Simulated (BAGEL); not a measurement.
# C3H4O2 (SMILES OC#CCO) at HF/STO-3G (density fitting with qzvpp-jkfit)

Aim: the energy change on altering one bond length of C3H4O2 at HF/STO-3G (density fitting with qzvpp-jkfit), from 2 runs. 

The results are computed with BAGEL 1.2.2.

1 further run of the same task is left out (set aside as unsound or not needed).

**1. Starting point**

C3H4O2 has 9 atoms, charge 0, and is taken as a singlet. SMILES: `OC#CCO`. The shape is that of a PBE0-D4/def2-TZVP optimisation. This is one conformer, not always the lowest.

Bond lengths: O1–C2 1.303 Å, C2–C3 1.201 Å, C3–C4 1.456 Å, C4–O5 1.414 Å, O1–H6 0.965 Å, C4–H7 1.093 Å, C4–H8 1.099 Å, O5–H9 0.961 Å. Angles: O1–C2–C3 176.7°, C2–C3–C4 178.3°, C3–C4–O5 114.0°, C2–O1–H6 110.2°, C3–C4–H7 110.0°, C3–C4–H8 108.7°, O5–C4–H7 105.9°, O5–C4–H8 111.0°, C4–O5–H9 107.6°, H7–C4–H8 106.9°.

**2. The energy at HF/STO-3G (density fitting with qzvpp-jkfit)**

Contents of job.json:

```json
{ "bagel": [

{
  "title": "molecule",
  "basis": "sto-3g",
  "df_basis": "qzvpp-jkfit",
  "angstrom": true,
  "geometry": [
    { "atom": "O", "xyz": [       1.380700,       2.217400,      -0.850100 ] },
    { "atom": "C", "xyz": [       0.833700,       1.125300,      -0.397500 ] },
    { "atom": "C", "xyz": [       0.340300,       0.089800,      -0.043000 ] },
    { "atom": "C", "xyz": [      -0.291600,      -1.159000,       0.359700 ] },
    { "atom": "O", "xyz": [      -1.703500,      -1.099200,       0.411300 ] },
    { "atom": "H", "xyz": [       1.459700,       2.867600,      -0.142100 ] },
    { "atom": "H", "xyz": [       0.033500,      -1.435800,       1.365700 ] },
    { "atom": "H", "xyz": [       0.043400,      -1.958300,      -0.316000 ] },
    { "atom": "H", "xyz": [      -2.007700,      -0.693900,      -0.405200 ] }
  ]
},

{ "title": "hf" },

{ "title": "print", "file": "orbitals.molden", "orbitals": true }

]}
```

Launch:

```bash
$ BAGEL_NUM_THREADS=1 BAGEL job.json > job.out
```

Output:

```text
* using 1 threads per process

  ===============================================================
  ===============================================================

  *** Geometry ***

  { "atom" : "O", "xyz" : [      2.609145,      4.190279,     -1.606456 ] },
  { "atom" : "C", "xyz" : [      1.575465,      2.126509,     -0.751166 ] },
  { "atom" : "C", "xyz" : [      0.643074,      0.169697,     -0.081258 ] },
  { "atom" : "C", "xyz" : [     -0.551044,     -2.190193,      0.679734 ] },
  { "atom" : "O", "xyz" : [     -3.219148,     -2.077187,      0.777244 ] },
  { "atom" : "H", "xyz" : [      2.758433,      5.418979,     -0.268530 ] },
  { "atom" : "H", "xyz" : [      0.063306,     -2.713269,      2.580799 ] },
  { "atom" : "H", "xyz" : [      0.082014,     -3.700651,     -0.597153 ] },
  { "atom" : "H", "xyz" : [     -3.794003,     -1.311281,     -0.765717 ] },

  Number of auxiliary basis functions:      451

  Since a DF basis is specified, we compute 2- and 3-index integrals:
    o Being stored without compression. Storage requirement is 0.003 GB

  Number of basis functions:       29
  Number of electrons      :       38

    * METHOD: MOLECULE                             0.14

  *** RHF ***

  === Nuclear Repulsion ===
   151.0115707533

      * DIIS with orbital gradients will be used.

  === RHF iteration (sto-3g) ===
      0       -262.01109845          0.01752563           0.02
      1       -262.09233894          0.00551880           0.02
      2       -262.09880823          0.00206467           0.02
      3       -262.09980405          0.00085176           0.02
      4       -262.09998722          0.00011270           0.02
      5       -262.09999535          0.00004686           0.02
      6       -262.09999717          0.00001978           0.02
      7       -262.09999756          0.00000531           0.02
      8       -262.09999759          0.00000116           0.02
      9       -262.09999759          0.00000060           0.02
     10       -262.09999759          0.00000026           0.02
     11       -262.09999759          0.00000005           0.02
     12       -262.09999759          0.00000002           0.02
     13       -262.09999759          0.00000001           0.02
    * SCF iteration converged.

    * Permanent dipole moment:
           (   -0.266426,    -0.469544,    -0.065455) a.u.

    * METHOD: HF                                   0.29

    * METHOD: PRINT                                0.00

  ===============================================================
```

It took 0.58 s on 1 thread of Arm Neoverse V2, shared host.

**3. The distorted shape at the same level**

Contents of job.json:

```json
{ "bagel" : [

{
  "title" : "molecule",
  "basis" : "sto-3g",
  "df_basis" : "qzvpp-jkfit",
  "angstrom" : "true",
  "geometry" : [
    { "atom" : "O", "xyz" : [    1.454727,    2.372761,   -0.903287 ] },
    { "atom" : "C", "xyz" : [    0.907727,    1.280661,   -0.450687 ] },
    { "atom" : "C", "xyz" : [    0.340300,    0.089800,   -0.043000 ] },
    { "atom" : "C", "xyz" : [   -0.291600,   -1.159000,    0.359700 ] },
    { "atom" : "O", "xyz" : [   -1.703500,   -1.099200,    0.411300 ] },
    { "atom" : "H", "xyz" : [    1.533727,    3.022961,   -0.195287 ] },
    { "atom" : "H", "xyz" : [    0.033500,   -1.435800,    1.365700 ] },
    { "atom" : "H", "xyz" : [    0.043400,   -1.958300,   -0.316000 ] },
    { "atom" : "H", "xyz" : [   -2.007700,   -0.693900,   -0.405200 ] }
  ]
},
{
  "title" : "hf"
},
{
  "title" : "print",
  "file" : "orbitals.molden",
  "orbitals" : "true"
}

]}
```

Launch:

```bash
$ BAGEL_NUM_THREADS=1 BAGEL job.json > job.out
```

Output:

```text
* using 1 threads per process

  ===============================================================
  ===============================================================

  *** Geometry ***

  { "atom" : "O", "xyz" : [      2.749036,      4.483868,     -1.706965 ] },
  { "atom" : "C", "xyz" : [      1.715355,      2.420099,     -0.851675 ] },
  { "atom" : "C", "xyz" : [      0.643074,      0.169697,     -0.081258 ] },
  { "atom" : "C", "xyz" : [     -0.551044,     -2.190193,      0.679734 ] },
  { "atom" : "O", "xyz" : [     -3.219148,     -2.077187,      0.777244 ] },
  { "atom" : "H", "xyz" : [      2.898324,      5.712568,     -0.369039 ] },
  { "atom" : "H", "xyz" : [      0.063306,     -2.713269,      2.580799 ] },
  { "atom" : "H", "xyz" : [      0.082014,     -3.700651,     -0.597153 ] },
  { "atom" : "H", "xyz" : [     -3.794003,     -1.311281,     -0.765717 ] },

  Number of auxiliary basis functions:      451

  Since a DF basis is specified, we compute 2- and 3-index integrals:
    o Being stored without compression. Storage requirement is 0.003 GB

  Number of basis functions:       29
  Number of electrons      :       38

    * METHOD: MOLECULE                             0.14

  *** RHF ***

  === Nuclear Repulsion ===
   146.5649419629

      * DIIS with orbital gradients will be used.

  === RHF iteration (sto-3g) ===
      0       -261.91346515          0.01886650           0.02
      1       -261.99222577          0.01056543           0.02
      2       -262.00906190          0.00485664           0.02
      3       -262.01389184          0.00105872           0.02
      4       -262.01435256          0.00034724           0.02
      5       -262.01448192          0.00020776           0.02
      6       -262.01455341          0.00009397           0.02
      7       -262.01456833          0.00002232           0.02
      8       -262.01456886          0.00000616           0.02
      9       -262.01456887          0.00000539           0.02
     10       -262.01456887          0.00000127           0.02
     11       -262.01456887          0.00000035           0.02
     12       -262.01456887          0.00000021           0.02
     13       -262.01456887          0.00000013           0.02
     14       -262.01456887          0.00000008           0.02
     15       -262.01456887          0.00000004           0.02
     16       -262.01456887          0.00000003           0.02
     17       -262.01456887          0.00000001           0.02
    * SCF iteration converged.

    * Permanent dipole moment:
           (   -0.305996,    -0.526417,    -0.040479) a.u.

    * METHOD: HF                                   0.35

    * METHOD: PRINT                                0.00

  ===============================================================
```

Wall time 0.66 s (1 thread of Arm Neoverse V2, shared host).

**4. Results**

Level: HF/STO-3G (density fitting with qzvpp-jkfit).

```
                                                         quantity          value
                                        first shape: total energy  -262.10000 Eh
                                       first shape: dipole moment         1.38 D
                                         first shape: HOMO energy       -7.86 eV
                                         first shape: LUMO energy       10.57 eV
                                       first shape: HOMO–LUMO gap       18.43 eV
                                    distorted shape: total energy  -262.01457 Eh
                                   distorted shape: dipole moment         1.55 D
                                     distorted shape: HOMO energy       -6.47 eV
                                     distorted shape: LUMO energy        9.00 eV
                                   distorted shape: HOMO–LUMO gap       15.48 eV
energy change with the C2–C3 bond stretched from 1.201 to 1.381 Å       2.325 eV
```

With the C2–C3 bond stretched from 1.201 to 1.381 Å the energy rises by 2.32 eV (54 kcal/mol). The first shape isn't relaxed at this level, so the change isn't measured from a minimum. The minimal basis adds a large error of its own.
